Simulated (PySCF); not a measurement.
Dipole moment and polarisability of 2-cyanothioacetamide

Species: 2-cyanothioacetamide, C3H4N2S.
Atom-mapped SMILES: `[N:1]#[C:2][CH2:3][C:4]([NH2:5])=[S:6]` (hydrogens: H7, H8 on C3; H9, H10 on N5)

Cartesian coordinates in Å at the PBE0-D3(BJ)/def2-SVP level; atoms count from 1:
```xyz
10
C3H4N2S angstrom
N      0.6517   -0.8172    2.3130
C      0.7603   -0.6047    1.1800
C      0.8075   -0.3013   -0.2428
C     -0.4652    0.3236   -0.8084
N     -1.4700    0.4808    0.0568
S     -0.5292    0.7456   -2.3965
H      1.0163   -1.2200   -0.8118
H      1.6431    0.3843   -0.4493
H     -2.3309    0.8956   -0.2779
H     -1.3896    0.2184    1.0336
```

Level: CAM-B3LYP/def2-SVPD (PySCF), static field, nuclei fixed, core orbitals frozen in the response. The polarisability tensor in these axes (au):

```
x    63.11  -5.42  -0.03
y    -5.42  53.52 -11.91
z    -0.03 -11.91  97.78
```

Problem. What are the eigenvalues, a third of the trace, and Δα (Δα² = ½Σ(αi − αj)² over the three pairs)?

Solution. Principal values 48.60, 64.98 and 100.83 au; mean 71.47 au = 10.59 Å³ = 11.78 × 10⁻⁴⁰ C²·m²/J; Δα = 46.27 au (65 % of the mean).

Problem. What is the dipole moment, and where does it point?

Solution. (-0.69, 0.04, 0.59) D, 0.91 D in size, pointing from the negative to the positive side. Measured along this direction, the outermost atoms are H8 at the negative end and H10 and H9 at the positive end.

Problem. Molar refractivity from α?

Solution. Lorentz–Lorenz: R = (4π/3)N_A α = 2.5225 cm³/(mol·Å³) × 10.59 Å³ = 26.7 cm³/mol, in the limit of long wavelengths.

Problem. Orientational against electronic polarisability at 500 K (dilute gas, rigid molecules)?

Solution. In Gaussian units μ²/3kT = 4.01 Å³ against 10.59 Å³, a ratio of 0.38; the Debye molar polarisation (4π/3)N_A(α + μ²/3kT) is 36.8 cm³/mol, leaving out the vibrational part.

Problem. What depolarisation ratio follows for Rayleigh scattering of linearly polarised light, taking the static tensor?

Solution. ρ = 3Δα²/(45ᾱ² + 4Δα²) = 6421.7/(229861 + 8562.3) = 0.0269.

The structure is a single PBE0-D3(BJ)/def2-SVP conformer in the gas phase; no vibrational or solvent corrections.

Cost: the TDDFT CAM-B3LYP/def2-SVPD run behind this (10 atoms in its input) took 4.6 min (wall time) on one thread (processor not recorded).
